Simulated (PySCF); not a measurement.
Gas-phase reaction: t-C₂H₂Cl₂ + 2 C₃H₄ (allene) ⇌ 2 CH₂Cl + 3 C₂H₂ (acetylene)

Computed with PySCF and rigid-rotor harmonic-oscillator thermochemistry at 1 bar. † marks an energy on the PBE0/def2-TZVP geometry and frequencies; other levels use their own. MP2 and CCSD(T) freeze the core. Open shells (unrestricted): CH₂Cl (multiplicity 2); the rest are closed-shell singlets. CH₂Cl: computed as isolated molecules; such fragments, hydroxides, amides, oligomers or adducts are transient or little studied in the gas. MP2 isn't extrapolated to the basis-set limit; its ΔH°(298 K) is 541.4 kJ in def2-SVP and 531.9 kJ in def2-TZVPP. CCSD(T) isn't extrapolated to the basis-set limit; its ΔH°(298 K) is 550.6 kJ in def2-SVP and 530.5 kJ in def2-TZVPP. The harmonic model lacks anharmonicity and excited electronic states, which grow with temperature; levels with a mode under 35 cm⁻¹ are left out.

ΔH° and ΔS° at 298 K: CCSD(T)/def2-TZVPP† 531 kJ, 319 J/K; MP2/def2-TZVPP† 532 kJ, 319 J/K; PBE/def2-SVP 637 kJ, 320 J/K; PBE/def2-TZVP† 595 kJ, 319 J/K; PBE0/def2-SVP† 624 kJ, 319 J/K.

**Question.** With the heat capacities included, give log10 K (1 bar) at 800, 1000, 1200, 2000, 2500 K from CCSD(T)/def2-TZVPP†, MP2/def2-TZVPP†, PBE/def2-SVP, PBE/def2-TZVP†, PBE0/def2-SVP†.

**Answer.** 
```
T (K)  CCSD(T)/def2-TZVPP†  MP2/def2-TZVPP†  PBE/def2-SVP  PBE/def2-TZVP†  PBE0/def2-SVP†
-----  -------------------  ---------------  ------------  --------------  --------------
800                  -17.5            -17.6         -24.4           -21.7           -23.6
1000                 -10.5            -10.6         -16.0           -13.9           -15.4
1200                  -5.8             -5.9         -10.5            -8.6            -9.9
2000                   3.4              3.4           0.6             1.7             1.0
2500                   6.1              6.1           3.8             4.8             4.2
```
